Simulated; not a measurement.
Mulliken charges of C3H4N (`C[CH]C#N`) radical from ωB97M-V/def2-TZVPP (PBE0-D4/def2-TZVP geometry).

```
atom   x (Å)   y (Å)   z (Å)  charge (e)
  C1  -0.430   0.871  -0.026      -0.257
  C2   0.234  -0.367   0.451      -0.041
  C3   0.627  -1.381  -0.400      -0.148
  N4   0.956  -2.232  -1.124      -0.053
  H5   0.156   1.754   0.252       0.119
  H6  -1.412   0.988   0.446       0.119
  H7  -0.562   0.869  -1.107       0.112
  H8   0.430  -0.502   1.508       0.150
```

Problem. By hand: the dipole of these point charges (1 e Å = 4.8032 D).

Solution. Σ q r = (-0.190, 0.462, 0.292) e Å, of length 0.579 e Å = 2.78 D.

Problem. How does the dipole of the full density compare? (Best estimate.)

Solution. The calculation gave: (-0.270, 0.665, 0.453) e Å, 4.08 D; the point charges give 0.68 times that, at 2° from its direction.

Point charges leave out the atoms' own dipoles, such as those of lone pairs, and Mulliken's split depends on the basis, so the two needn't agree.

Wall times of runs on this molecule (8 atoms): PBE0-D4/def2-TZVPP single point, 3.4 s; B97M-V/def2-TZVPP single point, 9 s; PBE0-D4/def2-TZVP relaxation, 22 s; PBE0-D4/def2-TZVP vibrational analysis, 82 s. They ran on 2 threads of AMD EPYC 7R13. The hosts were shared, so the times are rough. The program was a development build.
